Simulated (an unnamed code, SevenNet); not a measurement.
Voigt–Reuss–Hill shear modulus (GPa) of 20 transition metals, computed with the machine-learned potential SevenNet-l3i5 (trained on PBE and PBE+U data) and with PBE (PAW; the unnamed code). The set holds measured phases with no doubt noted on the run or the magnetic state but for the caveats below. 5 more of the class have both values but aren't in it, for one of these reasons: built or high-temperature cells, doubts on the run or the magnetic state, unlike cells, values of zero, layered or molecular crystals. Solids without a value at one level (not run, failed, or a magnetic order lost), or held back for tests, aren't counted.

All rows, in order of the shift (worked out from unrounded values):

| solid | SevenNet-l3i5 | PBE | shift (%) |
|---|---|---|---|
| fcc Pd | 53.3 | 41.6 | -22 |
| fcc Pt | 56.9 | 53.6 | -5.8 |
| hcp Sc | 33.0 | 32.1 | -2.8 |
| fcc Ni | 85.8 | 98.6 | +14.9 |
| fcc Ag | 21.6 | 27.9 | +29 |
| fcc Cu | 40.2 | 52.4 | +30 |
| fcc Rh | 102 | 154 | +50 |
| bcc Fe | 55.2 | 86.9 | +57 |
| hcp Zr | 21.7 | 34.4 | +58 |
| fcc Ir | 123 | 221 | +80 |
| hcp Co | 56.9 | 104 | +82 |
| hcp Y | 14.2 | 26.5 | +87 |
| hcp Hf | 25.5 | 56.2 | +120 |
| fcc Au | 9.66 | 21.5 | +123 |
| hcp Os | 114 | 263 | +131 |
| hcp Ru | 84.8 | 197 | +132 |
| hcp Re | 73.6 | 176 | +139 |
| hcp Tc | 53.7 | 143 | +166 |
| double-hcp La | 6.25 | 17.0 | +172 |
| hcp Ti | 17.1 | 47.4 | +177 |

The shift from SevenNet-l3i5 to PBE has a median of +81 %, and eight in ten lie between -3.1 % and +166 %; PBE is the larger in 17 of 20. Each level is at its own cell, so the shift holds the change of volume too.

The unnamed code's runs of these crystals have no spin polarisation, but for bcc Fe, hcp Co, fcc Ni.

Density-functional runs with spin start from parallel moments for bcc Fe, parallel moments for hcp Co, parallel moments for fcc Ni.

Spin–orbit coupling is left out, also for the solids with elements from indium on (fcc Pt, hcp Os, double-hcp La, fcc Ir, hcp Re, hcp Hf, fcc Au); its size isn't shown.

Each level is taken at its own relaxed cell. The unnamed code's density-functional and Hartree–Fock values are scalar-relativistic unless marked +SOC, with PAW data made under PBE.
